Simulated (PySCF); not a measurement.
# Computed properties of C6H6O, SMILES Oc1ccccc1

C6H6O, SMILES Oc1ccccc1. Coordinates come from a TPSSh-D3(BJ)/def2-SVP optimisation. The values are those of a single conformer. All values are computed for the isolated molecule unless a solvent is named; none is compared with measurement here.

**Structure.** The optimised structure has Cs symmetry. All 33 harmonic modes at TPSSh-D3(BJ)/def2-SVP (PySCF) are real, so it is a minimum. With heavy atoms numbered as in [OH:1][c:2]1[cH:3][cH:4][cH:5][cH:6][cH:7]1, the shortest bond between them is O1–C2 at 1.361 Å and the longest C2–C3 at 1.403 Å.

**Vibrations.** The strongest infrared lines (harmonic, unscaled, degenerate partners summed) lie at 1189 cm⁻¹ (137 km/mol, H 78 %, C 13 %, O 9 %), 388 cm⁻¹ (106 km/mol, H 91 %, O 8 %), 1309 cm⁻¹ (84 km/mol, C 60 %, H 23 %, O 17 %). The softest mode is at 230 cm⁻¹ and the zero-point energy is 65.6 kcal/mol.

**Electronic structure.** HF/def2-TZVP (PySCF) places the frontier levels at -8.55 and 3.20 eV, a gap of 11.75 eV, and gives a dipole moment of 1.40 D and a mean polarisability of 68.4 bohr³.

**Excitations.** TDA-B3LYP/def2-SVPD (PySCF) has S1 at 5.10 eV (243 nm, f = 0.029, weak); the most intense of the 10 singlets computed lies at 7.33 eV (f = 0.88). T1 (TDA) is at 4.02 eV, 1.08 eV under S1. No vertical singlet excitation falls in the visible range (under 3.1 eV).

**NMR.** GIAO shifts at HF/pcSseg-1 (PySCF) (non-relativistic, atoms alike by connectivity averaged): ¹³C from 122.0 to 168.0 ppm against TMS; ¹H from 4.4 to 7.9 ppm against TMS.
